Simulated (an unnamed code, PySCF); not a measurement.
Wanted: the gas-phase enthalpy of formation of C[SiH2]C [dimethylsilane] at 298 K. Reaction (SMILES): C[SiH2]C [dimethylsilane] + [SiH4] (SiH4) -> 2 C[SiH3]; bond separation energy.

Structures are relaxed separately at B3LYP-D3(BJ)/def2-TZVP in the unnamed code. Valence correlation only, unless marked. UHF or UKS for open shells. Spin-orbit coupling is left out. No relativistic terms. CBS marks a two-point X^-3 extrapolation of the correlation energy; Hartree-Fock from the larger set. The bracket is a focal-point correction in the basis named. Thermal terms are rigid-rotor harmonic-oscillator values from B3LYP-D3(BJ) frequencies (unnamed code or PySCF) at 298.15 K and 1 atm. 1 Eh = 627.5095 kcal/mol. PBE is always shown; the other two functionals were drawn at random. The atomisation route leaves out scalar relativity and anharmonic zero-point terms, the atoms' spin-orbit terms, and in the frozen-core level the core correlation. Atomic data: G2/97 table in ASE, which holds older values for B and Si.

Tabulated enthalpies of formation of the partners: C[SiH3] -7.0 kcal/mol, G2/97 table; [SiH4] (SiH4) 8.2 kcal/mol, G2/97 table. G2/97 and CRC values are older and not checked against later work.

```json
[
 {"level": "PBE/def2-TZVPD (unnamed code)", "computed ΔH of the reaction (kcal/mol)": "0.3", "ΔHf by atomisation and measured atoms (kcal/mol)": "-18.7"},
 {"level": "wB97M-V/def2-TZVPD (unnamed code)", "computed ΔH of the reaction (kcal/mol)": "0.6", "ΔHf by atomisation and measured atoms (kcal/mol)": "-22.3"},
 {"level": "wB97X-V/def2-TZVPD (unnamed code)", "computed ΔH of the reaction (kcal/mol)": "0.5", "ΔHf by atomisation and measured atoms (kcal/mol)": "-23.5"},
 {"level": "RI-MP2/CBS(cc-pV(T+d)Z,cc-pV(Q+d)Z)+[CCSD(T)-MP2]/cc-pV(T+d)Z (unnamed code)", "computed ΔH of the reaction (kcal/mol)": "0.6", "ΔHf by atomisation and measured atoms (kcal/mol)": "-23.1"}
]
```

Derive ΔHf from the reaction at each level, and compare how far the levels part by the two routes.


The partners sum to -22.2 kcal/mol (products minus other reactants), so ΔHf = (-22.2 - ΔH):
- PBE/def2-TZVPD: -22.5
- wB97M-V/def2-TZVPD: -22.8
- wB97X-V/def2-TZVPD: -22.7
- RI-MP2/CBS(cc-pV(T+d)Z,cc-pV(Q+d)Z)+[CCSD(T)-MP2]/cc-pV(T+d)Z: -22.8
All levels span 0.3 kcal/mol by the reaction and 4.8 by atomisation; without PBE they span 0.1 and 1.2. The target has no sound value in the tables used.
